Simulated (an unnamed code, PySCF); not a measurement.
Pair of molecules: H2O (SMILES O) (first 3 atoms) with CH5N (SMILES CN); geometry from B3LYP-D3(BJ)/def2-TZVP.
(charge 0, multiplicity 1):
| atom | x (Å) | y (Å) | z (Å) |
|---|---|---|---|
| O | 0.0363 | 0.4871 | 0.4608 |
| H | -0.3013 | 0.5275 | 1.3802 |
| H | -0.5208 | -0.1525 | 0.0081 |
| C | 0.3512 | -0.3833 | 3.8232 |
| N | -0.5836 | 0.6038 | 3.2717 |
| H | 1.3349 | -0.2235 | 3.3823 |
| H | 0.0244 | -1.3830 | 3.5359 |
| H | 0.4481 | -0.3528 | 4.9143 |
| H | -0.3037 | 1.5452 | 3.5220 |
| H | -1.5180 | 0.4652 | 3.6374 |

Counterpoise-corrected where a basis set is named; no monomer relaxation.

Frozen-core correlation. CBS(a, b) extrapolates the correlation energy as X⁻³ and adds the Hartree–Fock energy of set b.

Run with the unnamed code; PySCF for the dispersion terms. Each number belongs to the level named beside it.

PBE/def2-TZVPPD gives -322.8 meV for the interaction energy.

**Question.** How do the other levels lie against it? Give each less PBE: PBE-D3(BJ)/def2-TZVPPD, r2SCAN/def2-TZVPPD, PBE0/def2-TZVPPD, wB97M-V/def2-TZVPPD, B2PLYP/def2-TZVPPD, MP2/CBS(aug-cc-pVDZ, aug-cc-pVTZ), MP2/CBS(aug-cc-pVDZ, aug-cc-pVTZ) + ΔCCSD(T)/aug-cc-pVDZ.

**Answer.** PBE-D3(BJ)/def2-TZVPPD -36.5; r2SCAN/def2-TZVPPD -8.0; PBE0/def2-TZVPPD 5.6; wB97M-V/def2-TZVPPD 6.6; B2PLYP/def2-TZVPPD 27.5; MP2/CBS(aug-cc-pVDZ, aug-cc-pVTZ) 0.9; MP2/CBS(aug-cc-pVDZ, aug-cc-pVTZ) + ΔCCSD(T)/aug-cc-pVDZ 11.5 meV. 5 of 7 lie above PBE; the widest gap is to PBE-D3(BJ)/def2-TZVPPD.
